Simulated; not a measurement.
Consider the substitution at a C–C bond: `CC#N` + `OCF` → `N#COCF` + CH₄.

Program: an electronic-structure code. Geometries: PBE0-D4/def2-TZVP. ΔE: electronic, gas phase. CBS: MP2 limit from def2 TZ/QZ plus the TZ coupled-cluster correction, frozen cores. This one scheme is used for every species. Functionals use def2-TZVPP. One conformer a species, not always the lowest.

```
 species  PBE0-D4 energy (Eh)
  `CC#N`           -132.64434
   `OCF`           -214.84492
`N#COCF`           -306.98276
     CH₄            -40.47612
```

Q: Work out ΔE.

A: ΔE = (-306.98276) + (-40.47612) − (-132.64434) − (-214.84492) = 0.03038 Eh = +0.83 eV. CCSD(T)/CBS gives +0.91 eV.

Largest T1 diagnostic among the species: 0.014.

From PBE to PBE0 (25 % exact exchange), in def2-TZVPP and without D4, ΔE moves by +0.06 eV.

Wall times of runs on species here: PBE0-D4/def2-TZVP vibrational analysis (3 runs), 1.7 to 24 s each. They ran on 2 to 4 threads of Intel Xeon Platinum 8488C (where recorded). Some shared hosts; development build.
